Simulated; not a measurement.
**Nudged elastic band run: FH5OSi**

input.yaml

```yaml
crystal:
  periodic: [false, false, false]
  atoms:
    - { symbol: Si, position_ang: [-0.113277, 0.111817, -0.159153] }
    - { symbol: H, position_ang: [-0.149862, 0.071787, 1.363899] }
    - { symbol: H, position_ang: [1.302487, 0.256595, -0.607788] }
    - { symbol: O, position_ang: [-0.913846, 1.479314, -0.719327] }
    - { symbol: H, position_ang: [-1.87813, 1.490019, -0.593026] }
    - { symbol: H, position_ang: [-0.739384, -1.161028, -0.656282] }
    - { symbol: F, position_ang: [1.316046, -1.97292, 1.374161] }
    - { symbol: H, position_ang: [0.846466, -1.267085, 1.782916] }
basis:
  gaussian: { orbitals: def2-SVP }
hamiltonian:
  xc: pbe
neb:
  order_check: false
  images: 9
  f_tol: 0.03
  max_iterations: 58
  final_atoms:
    - { symbol: Si, position_ang: [-0.07986976, -0.17028732, -0.8011089] }
    - { symbol: H, position_ang: [1.20515896, -0.60056834, 3.42872016] }
    - { symbol: H, position_ang: [1.32940622, 0.25272796, -1.04434504] }
    - { symbol: O, position_ang: [-0.9621359, 1.23411872, -0.65973143] }
    - { symbol: H, position_ang: [-1.92906744, 1.13166047, -0.61993825] }
    - { symbol: H, position_ang: [-0.63014178, -1.08155836, -1.85941541] }
    - { symbol: F, position_ang: [-0.13058192, -1.03583059, 0.59366975] }
    - { symbol: H, position_ang: [0.86773162, -0.72176354, 2.74754911] }
  initial_path:
    images:
      - { positions_ang: [[-0.113277, 0.111817, -0.159153], [-0.149862, 0.071787, 1.363899], [1.302487, 0.256595, -0.607788], [-0.913846, 1.479314, -0.719327], [-1.87813, 1.490019, -0.593026], [-0.739384, -1.161028, -0.656282], [1.316046, -1.97292, 1.374161], [0.846466, -1.267085, 1.782916]] }
      - { positions_ang: [[-0.09064381, 0.09040991, -0.12678189], [-0.11973239, 0.05058409, 1.45357559], [1.31727917, 0.20833189, -0.58304371], [-0.88941536, 1.46093284, -0.68078755], [-1.85242442, 1.4243035, -0.62511635], [-0.72911678, -1.16399696, -0.62676976], [1.25015465, -1.87947633, 1.21248689], [0.78439894, -1.18258992, 1.76183679]] }
      - { positions_ang: [[-0.06801061, 0.06900281, -0.09441078], [-0.08960278, 0.02938117, 1.54325217], [1.33207133, 0.16006877, -0.55829943], [-0.86498471, 1.44255168, -0.64224811], [-1.82671885, 1.35858801, -0.6572067], [-0.71884957, -1.16696593, -0.59725752], [1.18426331, -1.78603267, 1.05081279], [0.72233189, -1.09809485, 1.74075757]] }
      - { positions_ang: [[-0.04537742, 0.04759572, -0.06203966], [-0.05947317, 0.00817826, 1.63292876], [1.3468635, 0.11180566, -0.53355514], [-0.84055407, 1.42417051, -0.60370866], [-1.80101327, 1.29287251, -0.68929705], [-0.70858235, -1.16993489, -0.56774527], [1.11837196, -1.692589, 0.88913868], [0.66026483, -1.01359977, 1.71967836]] }
      - { positions_ang: [[-0.02274423, 0.02618863, -0.02966855], [-0.02934356, -0.01302466, 1.72260534], [1.36165566, 0.06354255, -0.50881085], [-0.81612343, 1.40578935, -0.56516922], [-1.7753077, 1.22715701, -0.72138741], [-0.69831514, -1.17290385, -0.53823303], [1.05248061, -1.59914533, 0.72746457], [0.59819778, -0.92910469, 1.69859915]] }
      - { positions_ang: [[-0.00011103, 0.00478153, 0.00270256], [0.00078605, -0.03422757, 1.81228193], [1.37644783, 0.01527944, -0.48406657], [-0.79169279, 1.38740819, -0.52662977], [-1.74960212, 1.16144152, -0.75347776], [-0.68804792, -1.17587281, -0.50872079], [0.98658927, -1.50570167, 0.56579046], [0.53613072, -0.84460962, 1.67751993]] }
      - { positions_ang: [[-0.01606278, -0.03023224, -0.15805973], [0.24166063, -0.14749573, 2.13556957], [1.36703951, 0.06276914, -0.59612226], [-0.82578141, 1.3567503, -0.5532501], [-1.78549518, 1.15548531, -0.72676986], [-0.67646669, -1.15700992, -0.77885971], [0.76315503, -1.41172745, 0.57136632], [0.6024509, -0.8200404, 1.89152577]] }
      - { positions_ang: [[-0.03201452, -0.06524601, -0.31882202], [0.48253521, -0.26076388, 2.45885722], [1.35763118, 0.11025885, -0.70817796], [-0.85987003, 1.3260924, -0.57987043], [-1.82138825, 1.1495291, -0.70006195], [-0.66488547, -1.13814703, -1.04899864], [0.53972079, -1.31775324, 0.57694218], [0.66877108, -0.79547118, 2.10553161]] }
      - { positions_ang: [[-0.04796627, -0.10025978, -0.47958432], [0.7234098, -0.37403204, 2.78214487], [1.34822286, 0.15774855, -0.82023365], [-0.89395866, 1.29543451, -0.60649077], [-1.85728131, 1.14357289, -0.67335405], [-0.65330424, -1.11928414, -1.31913756], [0.31628656, -1.22377902, 0.58251803], [0.73509126, -0.77090197, 2.31953744]] }
      - { positions_ang: [[-0.06391802, -0.13527355, -0.64034661], [0.96428438, -0.48730019, 3.10543252], [1.33881454, 0.20523826, -0.93228935], [-0.92804728, 1.26477662, -0.6331111], [-1.89317438, 1.13761668, -0.64664615], [-0.64172301, -1.10042125, -1.58927648], [0.09285232, -1.12980481, 0.58809389], [0.80141144, -0.74633275, 2.53354328]] }
      - { positions_ang: [[-0.07986976, -0.17028732, -0.8011089], [1.20515896, -0.60056834, 3.42872016], [1.32940622, 0.25272796, -1.04434504], [-0.9621359, 1.23411872, -0.65973143], [-1.92906744, 1.13166047, -0.61993825], [-0.63014178, -1.08155836, -1.85941541], [-0.13058192, -1.03583059, 0.59366975], [0.86773162, -0.72176354, 2.74754911]] }
```

Command:

```bash
$ dft run input.yaml --threads 1 --pin off --max-ram 2048MiB --backend cpu --events-out ev --progress --plain --runs-dir out
```

Output, in part (warnings, iteration lines, the closing report on the highest movable image, with atoms numbered from 0):

```
NEB end point (image 0): max|allowed force component| = 1.507e-2 eV/Å (the criterion of neb.relax_end_points is 1.000e-2)
NEB end point (image 10): max|allowed force component| = 2.337e-2 eV/Å (the criterion of neb.relax_end_points is 1.000e-2)
NEB iter   1: max|band force component| = 7.022e0 eV/Å  barrier→ = 2.2705 eV  barrier← = 3.5073 eV  Δτ_max = 0.2000 Å  (270 SCF iters)
NEB iter   2: max|band force component| = 1.951e0 eV/Å  barrier→ = 1.2405 eV  barrier← = 2.4772 eV  Δτ_max = 0.2000 Å  (281 SCF iters)
NEB iter   3: max|band force component| = 4.633e0 eV/Å  barrier→ = 1.0182 eV  barrier← = 2.2549 eV  Δτ_max = 0.1015 Å  (266 SCF iters)
NEB iter   4: max|band force component| = 1.109e0 eV/Å  barrier→ = 0.9761 eV  barrier← = 2.2128 eV  Δτ_max = 0.1996 Å  (252 SCF iters)
NEB iter   5: max|band force component| = 2.345e0 eV/Å  barrier→ = 1.0343 eV  barrier← = 2.2710 eV  Δτ_max = 0.0995 Å  (267 SCF iters)
NEB iter   6: max|band force component| = 1.511e0 eV/Å  barrier→ = 1.0338 eV  barrier← = 2.2705 eV  Δτ_max = 0.1003 Å  (243 SCF iters)
NEB iter   7: max|band force component| = 1.071e0 eV/Å  barrier→ = 0.9121 eV  barrier← = 2.1488 eV  Δτ_max = 0.0998 Å  (249 SCF iters)
NEB iter   8: max|band force component| = 5.898e-1 eV/Å  barrier→ = 0.7197 eV  barrier← = 1.9564 eV  Δτ_max = 0.0988 Å  (247 SCF iters)
NEB iter   9: max|band force component| = 7.383e-1 eV/Å  barrier→ = 0.6400 eV  barrier← = 1.8767 eV  CI = image 2  Δτ_max = 0.2000 Å  (239 SCF iters)
NEB iter  10: max|band force component| = 5.493e-1 eV/Å  barrier→ = 0.7766 eV  barrier← = 2.0134 eV  CI = image 2  Δτ_max = 0.2000 Å  (252 SCF iters)
NEB iter  11: max|band force component| = 8.555e-1 eV/Å  barrier→ = 0.9455 eV  barrier← = 2.1823 eV  CI = image 2  Δτ_max = 0.0996 Å  (261 SCF iters)
NEB iter  12: max|band force component| = 6.711e-1 eV/Å  barrier→ = 0.9487 eV  barrier← = 2.1854 eV  CI = image 2  Δτ_max = 0.0997 Å  (238 SCF iters)
NEB iter  13: max|band force component| = 2.758e-1 eV/Å  barrier→ = 0.9352 eV  barrier← = 2.1719 eV  CI = image 2  Δτ_max = 0.0818 Å  (238 SCF iters)
NEB iter  14: max|band force component| = 2.460e-1 eV/Å  barrier→ = 0.9223 eV  barrier← = 2.1590 eV  CI = image 2  Δτ_max = 0.0891 Å  (235 SCF iters)
NEB iter  15: max|band force component| = 2.337e-1 eV/Å  barrier→ = 0.9145 eV  barrier← = 2.1512 eV  CI = image 2  Δτ_max = 0.0758 Å  (242 SCF iters)
NEB iter  16: max|band force component| = 1.416e-1 eV/Å  barrier→ = 0.9137 eV  barrier← = 2.1505 eV  CI = image 2  Δτ_max = 0.0397 Å  (244 SCF iters)
NEB iter  17: max|band force component| = 9.058e-2 eV/Å  barrier→ = 0.9130 eV  barrier← = 2.1497 eV  CI = image 2  Δτ_max = 0.0373 Å  (235 SCF iters)
NEB iter  18: max|band force component| = 4.507e-2 eV/Å  barrier→ = 0.9118 eV  barrier← = 2.1485 eV  CI = image 2  Δτ_max = 0.0411 Å  (237 SCF iters)
NEB iter  19: max|band force component| = 1.013e-1 eV/Å  barrier→ = 0.9123 eV  barrier← = 2.1490 eV  CI = image 2  Δτ_max = 0.0206 Å  (245 SCF iters)
NEB iter  20: max|band force component| = 1.092e-1 eV/Å  barrier→ = 0.9094 eV  barrier← = 2.1461 eV  CI = image 2  Δτ_max = 0.0103 Å  (236 SCF iters)
NEB iter  21: max|band force component| = 4.784e-2 eV/Å  barrier→ = 0.9091 eV  barrier← = 2.1458 eV  CI = image 2  Δτ_max = 0.0206 Å  (238 SCF iters)
NEB iter  22: max|band force component| = 5.702e-2 eV/Å  barrier→ = 0.9088 eV  barrier← = 2.1455 eV  CI = image 2  Δτ_max = 0.0103 Å  (229 SCF iters)
NEB iter  23: max|band force component| = 4.479e-2 eV/Å  barrier→ = 0.9085 eV  barrier← = 2.1452 eV  CI = image 2  Δτ_max = 0.0103 Å  (235 SCF iters)
NEB iter  24: max|band force component| = 8.081e-2 eV/Å  barrier→ = 0.9084 eV  barrier← = 2.1451 eV  CI = image 2  Δτ_max = 0.0052 Å  (217 SCF iters)
NEB iter  25: max|band force component| = 1.881e-2 eV/Å  barrier→ = 0.9083 eV  barrier← = 2.1450 eV  CI = image 2  Δτ_max = 0.0000 Å  (419 SCF iters)
Total energy: -12707.12218787 eV, -466.9781272074 hartree
Atom 0 at     0.074836    -0.130962    -0.067780 Å, force     0.004604    -0.000089    -0.006845 eV/Å
Atom 1 at     0.412953     0.310157     1.535684 Å, force     0.000396     0.000693     0.000278 eV/Å
Atom 2 at     1.420991     0.207426    -0.624148 Å, force    -0.000514    -0.000062    -0.002079 eV/Å
Atom 3 at    -1.011022     1.165155    -0.065292 Å, force    -0.008359     0.006721     0.001858 eV/Å
Atom 4 at    -1.736642     1.028311    -0.700673 Å, force     0.006028    -0.006261     0.003013 eV/Å
Atom 5 at    -0.637124    -1.139712    -0.933676 Å, force     0.001022     0.001428    -0.001652 eV/Å
Atom 6 at     0.570568    -1.718092     1.038449 Å, force    -0.004995    -0.006074     0.000565 eV/Å
Atom 7 at     0.575938    -0.713784     1.602836 Å, force     0.001818     0.003644     0.004861 eV/Å
Dipole moment:    -0.171577     0.043272    -0.123223 e Å
```

The run converged. A vibrational analysis at the climbing image gives one clearly imaginary mode, 801i cm⁻¹: a first-order saddle point. The orbitals stay closed-shell, which can raise the energy where a bond breaks towards radicals; this wasn't checked here.

Final band (atoms are numbered from 1 in the order of the input):

```json
{"image": "0", "path coordinate (Å)": "0.00", "energy (eV)": "0.00", "Si1–H2 (Å)": "1.52", "F7–H8 (Å)": "0.94", "Si1–F7 (Å)": "2.96"}
{"image": "1", "path coordinate (Å)": "0.91", "energy (eV)": "0.17", "Si1–H2 (Å)": "1.53", "F7–H8 (Å)": "0.95", "Si1–F7 (Å)": "2.66"}
{"image": "2", "path coordinate (Å)": "1.81", "energy (eV)": "0.91", "Si1–H2 (Å)": "1.70", "F7–H8 (Å)": "1.15", "Si1–F7 (Å)": "2.00"}
{"image": "3", "path coordinate (Å)": "2.48", "energy (eV)": "-0.17", "Si1–H2 (Å)": "2.09", "F7–H8 (Å)": "1.65", "Si1–F7 (Å)": "1.71"}
{"image": "4", "path coordinate (Å)": "3.14", "energy (eV)": "-0.93", "Si1–H2 (Å)": "2.58", "F7–H8 (Å)": "2.02", "Si1–F7 (Å)": "1.65"}
{"image": "5", "path coordinate (Å)": "3.81", "energy (eV)": "-1.17", "Si1–H2 (Å)": "3.08", "F7–H8 (Å)": "2.40", "Si1–F7 (Å)": "1.64"}
{"image": "6", "path coordinate (Å)": "4.47", "energy (eV)": "-1.22", "Si1–H2 (Å)": "3.65", "F7–H8 (Å)": "2.45", "Si1–F7 (Å)": "1.64"}
{"image": "7", "path coordinate (Å)": "5.14", "energy (eV)": "-1.23", "Si1–H2 (Å)": "4.08", "F7–H8 (Å)": "2.41", "Si1–F7 (Å)": "1.64"}
{"image": "8", "path coordinate (Å)": "5.80", "energy (eV)": "-1.24", "Si1–H2 (Å)": "4.29", "F7–H8 (Å)": "2.41", "Si1–F7 (Å)": "1.64"}
{"image": "9", "path coordinate (Å)": "6.47", "energy (eV)": "-1.24", "Si1–H2 (Å)": "4.51", "F7–H8 (Å)": "2.40", "Si1–F7 (Å)": "1.64"}
{"image": "10", "path coordinate (Å)": "7.13", "energy (eV)": "-1.24", "Si1–H2 (Å)": "4.44", "F7–H8 (Å)": "2.39", "Si1–F7 (Å)": "1.64"}
```

The run took 7.5 min on 1 thread of Intel(R) Xeon(R) Platinum 8259CL CPU @ 2.50GHz (Skylake/Cascade Lake), on a shared host, peak memory 0.13 GiB.
